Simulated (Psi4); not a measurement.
**triplet C5H6: levels of theory compared**

Aim: a comparison of 3 runs (UB3LYP/cc-pVDZ, UCAM-B3LYP/cc-pVDZ, UM06-2X/cc-pVDZ) of triplet C5H6. 

Program for the calculation: Psi4 1.11.

### 1 Starting point

C5H6: 11 atoms, total charge 0, spin state triplet. As SMILES of the parent species, `C#C/C=C/C`. Geometry: relaxed at PBE0-D4/def2-TZVP. That shape belongs to the parent species and isn't relaxed for this state.

Bond lengths: C1–C2 1.204 Å, C2–C3 1.417 Å, C3–C4 1.335 Å, C4–C5 1.485 Å, C1–H6 1.064 Å, C3–H7 1.088 Å, C4–H8 1.087 Å, C5–H9 1.091 Å, C5–H10 1.095 Å, C5–H11 1.095 Å. Some angles: C1–C2–C3 178.4°, C2–C3–C4 124.1°, C3–C4–C5 124.4°, C2–C1–H6 179.5°, C2–C3–H7 116.4°, C4–C3–H7 119.5°, C3–C4–H8 118.4°, C5–C4–H8 117.2°, C4–C5–H9 111.7°, C4–C5–H10 110.9°.

### 2 A single-point energy at UB3LYP/cc-pVDZ (run 1)

Contents of input.json:

```json
{
 "schema_name": "qcschema_input",
 "schema_version": 1,
 "molecule": {
  "schema_name": "qcschema_molecule",
  "schema_version": 2,
  "symbols": ["C", "C", "C", "C", "C", "H", "H", "H", "H", "H", "H"],
  "geometry": [-2.86595864, 3.21366825, 3.78625526, -1.39669658, 2.16127977, 2.40543238, 0.38588207, 0.96565005, 0.80540127, -0.17555556, -0.91292669, -0.78215764, 1.68128933, -2.17526374, -2.4653367, -4.1772396, 4.13415384, 5.00097122, 2.3190719, 1.65766776, 0.9142495, -2.11838299, -1.57603159, -0.86171511, 3.57101546, -1.37855521, -2.24764025, 1.12174143, -1.99403901, -4.44898222, 1.77861023, -4.20331782, -2.06736038],
  "molecular_charge": 0,
  "molecular_multiplicity": 3,
  "fix_symmetry": "c1"
 },
 "driver": "energy",
 "model": {
  "method": "b3lyp",
  "basis": "cc-pVDZ"
 },
 "keywords": {
  "reference": "uks",
  "puream": true,
  "e_convergence": 1e-09,
  "d_convergence": 1e-08,
  "scf_type": "pk",
  "dft_radial_points": 99,
  "dft_spherical_points": 590,
  "maxiter": 100
 }
}
```

Launch:

```sh
psi4 --qcschema input.json -n 1 --memory 1600MB
```

stdout:

```text
[...]
  Running in c1 symmetry.
[...]
  Nuclear repulsion =  138.745127931313164
[...]
  Multiplicity = 3
[...]
  Nalpha       = 19
  Nbeta        = 17
[...]
    Number of basis functions: 100
[...]
   @UKS iter   1:  -193.55957226664606   -2.53413e-01   7.77435e-03 ADIIS/DIIS
[...]
   @UKS iter  17:  -193.93357395275962   -9.37916e-13   8.52059e-09 DIIS
[...]
   @S^2 Observed:                2.012528069E+00
[...]
    Orbital Energies [Eh]
    ---------------------
    Alpha Occupied:
       1A    -10.207497     2A    -10.199595     3A    -10.196554
       4A    -10.187552     5A    -10.184560     6A     -0.832575
       7A     -0.770526     8A     -0.706443     9A     -0.594115
      10A     -0.540029    11A     -0.498953    12A     -0.443892
      13A     -0.427904    14A     -0.392057    15A     -0.362153
      16A     -0.358581    17A     -0.289483    18A     -0.277910
      19A     -0.107951
    Alpha Virtual:
      20A      0.037523    21A      0.074669    22A      0.086733
      23A      0.092803    24A      0.093606    25A      0.133070
[...]
  @UKS Final Energy:  -193.93357395275962
   => Energetics <=
    Nuclear Repulsion Energy =            138.7451279313131636
    One-Electron Energy =                -533.7351349151957720
    Two-Electron Energy =                 224.7995546366266808
    DFT Exchange-Correlation Energy =     -23.7431216055036955
    Empirical Dispersion Energy =           0.0000000000000000
    VV10 Nonlocal Energy =                  0.0000000000000000
    Total Energy =                       -193.9335739527596161
[...]
 Multipole Moments:
 ------------------------------------------------------------------------------------
     Multipole            Electronic (a.u.)      Nuclear  (a.u.)        Total (a.u.)
 ------------------------------------------------------------------------------------
 L = 1.  Multiply by 2.5417464519 to convert [e a0] to [Debye]
 Dipole X            :         -2.3559638            2.4065960            0.0506322
 Dipole Y            :          3.1853879           -3.2732070           -0.0878190
 Dipole Z            :          3.6043922           -3.6999804           -0.0955882
 Magnitude           :                                                    0.1393302
[...]
```

The result, in JSON:

```text
{
 "driver": "energy",
 "model": {
  "method": "b3lyp",
  "basis": "cc-pVDZ"
 },
 "success": true,
 "return_result": -193.93357395275962,
 "properties": {
  "calcinfo_nbasis": 100,
  "calcinfo_nmo": 100,
  "calcinfo_nalpha": 19,
  "calcinfo_nbeta": 17,
  "calcinfo_natom": 11,
  "nuclear_repulsion_energy": 138.74512793131316,
  "return_energy": -193.93357395275962,
  "scf_one_electron_energy": -533.7351349151958,
  "scf_two_electron_energy": 224.79955463662668,
  "scf_xc_energy": -23.743121605503696,
  "scf_dipole_moment": [0.050632194864289826, -0.08781903942295388, -0.09558819382742101],
  "scf_total_energy": -193.93357395275962,
  "scf_iterations": 17
 }
}
```

It took 41 s on 1 thread of Intel Xeon 6975P-C (Granite Rapids), shared host; peak memory 0.83 GiB.

### 3 Energy and forces at UCAM-B3LYP/cc-pVDZ (run 2)

Contents of input.json:

```json
{
  "schema_name": "qcschema_input",
  "schema_version": 1,
  "molecule": {
    "schema_name": "qcschema_molecule",
    "schema_version": 2,
    "symbols": ["C", "C", "C", "C", "C", "H", "H", "H", "H", "H", "H"],
    "geometry": [-2.86595864, 3.21366825, 3.78625526, -1.39669658, 2.16127977, 2.40543238, 0.38588207, 0.96565005, 0.80540127, -0.17555556, -0.91292669, -0.78215764, 1.68128933, -2.17526374, -2.4653367, -4.1772396, 4.13415384, 5.00097122, 2.3190719, 1.65766776, 0.9142495, -2.11838299, -1.57603159, -0.86171511, 3.57101546, -1.37855521, -2.24764025, 1.12174143, -1.99403901, -4.44898222, 1.77861023, -4.20331782, -2.06736038],
    "molecular_charge": 0,
    "molecular_multiplicity": 3,
    "fix_symmetry": "c1",
    "fix_com": true,
    "fix_orientation": true
  },
  "driver": "gradient",
  "model": {
    "method": "cam-b3lyp",
    "basis": "cc-pVDZ"
  },
  "keywords": {
    "reference": "uks",
    "puream": true,
    "e_convergence": 1e-09,
    "d_convergence": 1e-08,
    "scf_type": "pk",
    "dft_radial_points": 99,
    "dft_spherical_points": 590,
    "maxiter": 100
  }
}
```

Launch:

```sh
psi4 --qcschema input.json -n 1 --memory 1600MB
```

stdout, cut to the lines that bear on the results:

```text
[...]
  Running in c1 symmetry.
[...]
  Nuclear repulsion =  138.745127931313164
[...]
  Multiplicity = 3
[...]
  Nalpha       = 19
  Nbeta        = 17
[...]
    Number of basis functions: 100
[...]
   @UKS iter   1:  -193.56610055264585   -5.23371e-01   6.19949e-03 ADIIS/DIIS
[...]
   @UKS iter  18:  -193.80656877690814   -3.60956e-12   3.98250e-09 DIIS
[...]
   @S^2 Observed:                2.021036843E+00
[...]
  @UKS Final Energy:  -193.80656877690814
   => Energetics <=
    Nuclear Repulsion Energy =            138.7451279313131636
    One-Electron Energy =                -533.6920487409333873
    Two-Electron Energy =                 222.2380534305949311
    DFT Exchange-Correlation Energy =     -21.0977013978828545
    Empirical Dispersion Energy =           0.0000000000000000
    VV10 Nonlocal Energy =                  0.0000000000000000
    Total Energy =                       -193.8065687769081364
[...]
 Multipole Moments:
[...]
  -Total Gradient:
     Atom            X                  Y                   Z
    ------   -----------------  -----------------  -----------------
       1        0.046800648786    -0.031305686721    -0.041929917822
       2       -0.088156518094     0.055355748370     0.075633286294
       3        0.000909292709    -0.139217937989    -0.129362686471
       4        0.037912197637     0.118595871724     0.099543421748
       5        0.006293235399    -0.006319152172    -0.007597150891
       6        0.003969609964    -0.002766454344    -0.003659870499
       7       -0.003289542019    -0.003526637256    -0.002368058254
       8        0.003240524929     0.002363494645     0.001295324851
       9       -0.005992826870    -0.001748482897     0.000023901262
      10        0.000253960069     0.000607876053     0.008177462864
      11       -0.001940218152     0.007960664733     0.000243541934
[...]
```

It took 66 s on 1 thread of Intel Xeon 6975P-C (Granite Rapids), shared host; peak memory 0.92 GiB.

### 4 Energy and forces at UM06-2X/cc-pVDZ (run 3)

Contents of c5h6.py:

```python
import psi4

psi4.set_memory(1600000000)
psi4.set_num_threads(1)
psi4.set_output_file('c5h6.out', False)

molecule = psi4.geometry("""
0 3
C     -2.86595864     3.21366825     3.78625526
C     -1.39669658     2.16127977     2.40543238
C      0.38588207     0.96565005     0.80540127
C     -0.17555556    -0.91292669    -0.78215764
C      1.68128933    -2.17526374    -2.46533670
H     -4.17723960     4.13415384     5.00097122
H      2.31907190     1.65766776     0.91424950
H     -2.11838299    -1.57603159    -0.86171511
H      3.57101546    -1.37855521    -2.24764025
H      1.12174143    -1.99403901    -4.44898222
H      1.77861023    -4.20331782    -2.06736038
units bohr
symmetry c1
no_reorient
no_com
""")

psi4.set_options({
    'basis': 'cc-pVDZ',
    'reference': 'uks',
    'puream': True,
    'e_convergence': 1e-09,
    'd_convergence': 1e-08,
    'scf_type': 'pk',
    'dft_radial_points': 99,
    'dft_spherical_points': 590,
    'maxiter': 100,
})

energy_value, wavefunction = psi4.gradient("M06-2X", molecule=molecule, return_wfn=True)
psi4.oeprop(wavefunction, "LOWDIN_CHARGES", "QUADRUPOLE", "DIPOLE")
print('gradient / Eh bohr^-1')
print(energy_value.np.round(6))
print(f'energy = {wavefunction.energy():.10f} Eh')
```

Launch:

```sh
python c5h6.py
```

c5h6.out, cut to the lines that bear on the results:

```text
[...]
  Running in c1 symmetry.
[...]
  Nuclear repulsion =  138.745127931313164
[...]
  Multiplicity = 3
[...]
  Nalpha       = 19
  Nbeta        = 17
[...]
    Number of basis functions: 100
[...]
   @UKS iter   1:  -193.60338408274018   -4.13897e-01   6.03423e-03 ADIIS/DIIS
[...]
   @UKS iter  17:  -193.83188780034300   -6.16751e-12   9.94311e-09 DIIS
[...]
   @S^2 Observed:                2.018704346E+00
[...]
  @UKS Final Energy:  -193.83188780034300
   => Energetics <=
    Nuclear Repulsion Energy =            138.7451279313131636
    One-Electron Energy =                -533.5651829890531417
    Two-Electron Energy =                 215.0865689359616511
    DFT Exchange-Correlation Energy =     -14.0984016785646560
    Empirical Dispersion Energy =           0.0000000000000000
    VV10 Nonlocal Energy =                  0.0000000000000000
    Total Energy =                       -193.8318878003429973
[...]
  -Total Gradient:
     Atom            X                  Y                   Z
    ------   -----------------  -----------------  -----------------
       1        0.047813637092    -0.031853043484    -0.042716142835
       2       -0.086506450027     0.054241020967     0.074144815432
       3       -0.003670789826    -0.140247529010    -0.129054931403
       4        0.040469046129     0.121469869055     0.101502278784
       5        0.005026257487    -0.005073317882    -0.006091182835
       6        0.003972521434    -0.002758133916    -0.003653257029
       7       -0.002724309973    -0.003348600688    -0.002358904871
       8        0.002507875567     0.001922636951     0.001088787763
       9       -0.005179319626    -0.001776024765    -0.000225974754
      10        0.000131745798     0.000402097543     0.007260744940
      11       -0.001845847206     0.007027178516     0.000111091484
[...]
```

On the terminal:

```text
gradient / Eh bohr^-1
[[ 4.78140e-02 -3.18530e-02 -4.27160e-02]
 [-8.65060e-02  5.42410e-02  7.41450e-02]
 [-3.67100e-03 -1.40248e-01 -1.29055e-01]
 [ 4.04690e-02  1.21470e-01  1.01502e-01]
 [ 5.02600e-03 -5.07300e-03 -6.09100e-03]
 [ 3.97300e-03 -2.75800e-03 -3.65300e-03]
 [-2.72400e-03 -3.34900e-03 -2.35900e-03]
 [ 2.50800e-03  1.92300e-03  1.08900e-03]
 [-5.17900e-03 -1.77600e-03 -2.26000e-04]
 [ 1.32000e-04  4.02000e-04  7.26100e-03]
 [-1.84600e-03  7.02700e-03  1.11000e-04]]
energy = -193.8318878003 Eh
```

It took 85 s on 1 thread of Intel Xeon 6975P-C (Granite Rapids), shared host; peak memory 0.83 GiB.

### 5 All runs side by side

```csv
run,level,task,energy (Eh),dipole moment (D),HOMO energy (eV),⟨S²⟩,wall time
1,UB3LYP/cc-pVDZ,energy,-193.933574,0.35,-2.94,2.013,41 s
2,UCAM-B3LYP/cc-pVDZ,gradient,-193.806569,0.38,-4.41,2.021,66 s
3,UM06-2X/cc-pVDZ,gradient,-193.831888,0.50,-4.05,2.019,85 s
```

### 6 What came out

| quantity | value |
| --- | --- |
| run 3: total energy | -193.83189 Eh |
| run 3: dipole moment | 0.50 D |
| run 3: HOMO energy (highest over α and β) | -4.05 eV |
| run 3: LUMO energy (lowest over α and β) | -3.08 eV |
| run 3: ⟨S²⟩ | 2.019 |
| run 3: largest force on an atom | 9.802 eV/Å |

The dipole moment (its size) runs from 0.35 D (UB3LYP/cc-pVDZ) to 0.50 D (UM06-2X/cc-pVDZ). Totals of different functionals can't be ranked against each other. All runs together took 3.2 min, the longest 85 s.
